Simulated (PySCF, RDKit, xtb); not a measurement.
# Si2H4O: a search for the lowest isomer, part 3 of 3

Only the formula Si2H4O is given. Aim: find the structure of lowest free energy at 298.15 K, then its properties.

xtb, the unnamed code and PySCF; isolated molecules. Earlier steps stand in the parts before.

## (16) The cation at the same geometry (PBE0/def2-TZVPD)

The input, input.xyz:

```xyz
7
H4OSi2
O      0.032512    -0.019174     2.258362
Si     0.449717     0.137249     3.864610
Si    -0.100135     0.824070     0.818957
H      0.814061     1.650982     3.835173
H     -1.512289     0.747987     0.348749
H      0.796956     0.192394    -0.189706
H      0.292178     2.250612     1.029065
```

The input, run.py:

```python
from pyscf import gto, dft

mol = gto.Mole()
mol.atom = 'input.xyz'
mol.max_memory = 3720
mol.basis = 'def2-tzvpd'
mol.verbose = 3
mol.spin = 1
mol.charge = 1
mol.build()

mf = dft.UKS(mol)
mf.xc = 'pbe0'
mf = mf.density_fit(auxbasis='def2-universal-jkfit')
mf.conv_tol = 1e-09
mf.grids.level = 3
mf.max_cycle = 100
mf.kernel()
if not mf.converged:
    mf = mf.newton().run(mf.mo_coeff, mf.mo_occ)
for _ in range(3):
    mo, _, stable, _ = mf.stability(return_status=True)
    if stable:
        break
    mf.kernel(mf.make_rdm1(mo, mf.mo_occ))

energy = mf.e_tot
print(f'total energy: {energy:.8f} hartree')
```

Started as:

```console
$ OMP_NUM_THREADS=2 python run.py
```

What it wrote:

```text
WARN: HOMO -0.23563703769841 >= LUMO -0.235637037698396

converged SCF energy = -656.02645497809  <S^2> = 0.76002121  2S+1 = 2.0099962
<class 'pyscf.df.df_jk.DFUKS'> wavefunction is stable in the internal stability analysis
total energy: -656.02645498 hartree
```

Wall time 2.3 min (2 threads of Arm Neoverse V2, shared host); peak memory 0.69 GiB.

## (17) The anion at the same geometry (PBE0/def2-TZVPD)

The input, job.py:

```python
from pyscf import gto, dft

mol = gto.M(
    atom='''
O    0.032512  -0.019174   2.258362
Si   0.449717   0.137249   3.864610
Si  -0.100135   0.824070   0.818957
H    0.814061   1.650982   3.835173
H   -1.512289   0.747987   0.348749
H    0.796956   0.192394  -0.189706
H    0.292178   2.250612   1.029065
''',
    basis='def2-tzvpd',
    charge=-1,
    verbose=3,
    spin=1,
    max_memory=3720,
)

mf = dft.UKS(mol, xc='pbe0')
mf = mf.density_fit(auxbasis='def2-universal-jkfit')
mf.grids.level = 3
mf.max_cycle = 100
mf.conv_tol = 1e-09
mf.kernel()
if not mf.converged:
    mf = mf.newton().run(mf.mo_coeff, mf.mo_occ)
for _ in range(3):
    mo, _, stable, _ = mf.stability(return_status=True)
    if stable:
        break
    mf.kernel(mf.make_rdm1(mo, mf.mo_occ))

e_tot = mf.e_tot
print('E(%s) = %.9f' % ('PBE0', e_tot))
```

Started as:

```console
$ OMP_NUM_THREADS=2 python job.py
```

What it wrote:

```text
WARN: HOMO -0.113940133199676 >= LUMO -0.113940133199681

converged SCF energy = -656.371072784799  <S^2> = 0.75964126  2S+1 = 2.0096181
<class 'pyscf.df.df_jk.DFUKS'> wavefunction is stable in the internal stability analysis
E(PBE0) = -656.371072785
```

Run time: 2.3 min. Hardware: 2 threads of Arm Neoverse V2, shared host; peak memory 0.69 GiB.

## (18) The triplet at the same geometry (PBE0/def2-TZVPD)

The input, calc.py:

```python
from pyscf import gto, dft

system = gto.M(
    atom=[
    ('O', (0.032512, -0.019174, 2.258362)),
    ('Si', (0.449717, 0.137249, 3.864610)),
    ('Si', (-0.100135, 0.824070, 0.818957)),
    ('H', (0.814061, 1.650982, 3.835173)),
    ('H', (-1.512289, 0.747987, 0.348749)),
    ('H', (0.796956, 0.192394, -0.189706)),
    ('H', (0.292178, 2.250612, 1.029065)),
],
    max_memory=3720,
    verbose=3,
    basis='def2-tzvpd',
    charge=0,
    spin=2,
)

mf = dft.UKS(system)
mf.xc = 'pbe0'
mf = mf.density_fit(auxbasis='def2-universal-jkfit')
mf.grids.level = 3
mf.max_cycle = 100
mf.conv_tol = 1e-09
mf.kernel()
if not mf.converged:
    mf = mf.newton().run(mf.mo_coeff, mf.mo_occ)
for _ in range(3):
    mo, _, stable, _ = mf.stability(return_status=True)
    if stable:
        break
    mf.kernel(mf.make_rdm1(mo, mf.mo_occ))

etot = mf.e_tot
print('Final energy', etot)
```

Started as:

```console
$ OMP_NUM_THREADS=2 python calc.py
```

What it wrote:

```text
WARN: HOMO -0.113940133199676 >= LUMO -0.235637037698396

WARN: HOMO -0.129255738238779 >= LUMO -0.143256185838479

converged SCF energy = -656.289288135742  <S^2> = 2.004249  2S+1 = 3.0028313
<class 'pyscf.df.df_jk.DFUKS'> wavefunction is stable in the internal stability analysis
Final energy -656.2892881357419
```

Wall time 2.4 min (2 threads of Arm Neoverse V2, shared host); peak memory 0.69 GiB.

## (19) Stability of the closed-shell solution (PBE0/def2-SVP)

The input, job.py:

```python
from pyscf import gto, dft

mol = gto.M(
    atom=[
    ('O', (0.032512, -0.019174, 2.258362)),
    ('Si', (0.449717, 0.137249, 3.864610)),
    ('Si', (-0.100135, 0.824070, 0.818957)),
    ('H', (0.814061, 1.650982, 3.835173)),
    ('H', (-1.512289, 0.747987, 0.348749)),
    ('H', (0.796956, 0.192394, -0.189706)),
    ('H', (0.292178, 2.250612, 1.029065)),
],
    max_memory=3720,
    basis='def2-svp',
    verbose=3,
)

mf = dft.RKS(mol, xc='pbe0')
mf = mf.density_fit(auxbasis='def2-universal-jkfit')
mf.grids.level = 3
mf.max_cycle = 100
mf.kernel()
if not mf.converged:
    mf = mf.newton().run(mf.mo_coeff, mf.mo_occ)

e_tot = mf.e_tot
print('E = %.10f Eh' % e_tot)
mo_i, mo_e, stable_i, stable_e = mf.stability(internal=True, external=True, return_status=True)
print('stable: internal', stable_i, 'external', stable_e)
```

Started as:

```console
$ OMP_NUM_THREADS=2 python job.py
```

What it wrote:

```text
converged SCF energy = -656.048068374724
E = -656.0480683747 Eh
<class 'pyscf.df.df_jk.DFRKS'> wavefunction is stable in the internal stability analysis
<class 'pyscf.df.df_jk.DFRKS'> wavefunction is stable in the real -> complex stability analysis
<class 'pyscf.df.df_jk.DFRKS'> wavefunction is stable in the RHF/RKS -> UHF/UKS stability analysis
stable: internal True external True
```

Wall time 22 s (2 threads of Arm Neoverse V2, shared host); peak memory 0.43 GiB.

## (20) Results

What follows sums up all 3 parts.

```
                                           quantity                                                                                                                  value
                             lowest structure found                                                                                                  [SiH]O[SiH3], singlet
                                      next finalist                                                                     O1[SiH2][SiH2]1, singlet, 8.4 kcal/mol higher in G
          share at equilibrium, among the finalists                                                                                                                100.0 %
                                             funnel  31 starts, 19 minima at GFN2-xTB from these starts (21 with those found later), 9 screening runs, 3 relaxed, 3 ranked
         lowest excitation (TD-CAM-B3LYP/def2-SVPD)                                                                                                    2.99 eV (f = 0.018)
       strongest of the states computed, same level                                                                                                    7.54 eV (f = 0.237)
lowest triplet excitation, same level, Tamm-Dancoff                                                                                                                1.73 eV
```

In words: `[SiH]O[SiH3]` comes out lowest. Among the finalists first place is clear (8.4 kcal/mol); structures outside the list aren't covered. GFN2-xTB, HF/STO-3G, PBE0-D3(BJ)/def2-SVP, HF/def2-SVP and MP2/def2-SVP already put its bonding pattern lowest among the structures in one piece; r2SCAN-D4/def2-SVP favours the singlet O1[SiH2][SiH2]1. A large T1 diagnostic among the finalists warns that one reference determinant may not suffice. It concerns: the finalist O=[SiH][SiH3] (singlet). The search is not exhaustive (a finite list of starts, one conformer a finalist), so a lower isomer can't be ruled out. Patterns outside the rules of the enumeration were met only by chance. The lowest isomer need not be the one that is made and kept in a bottle, which depends on barriers.
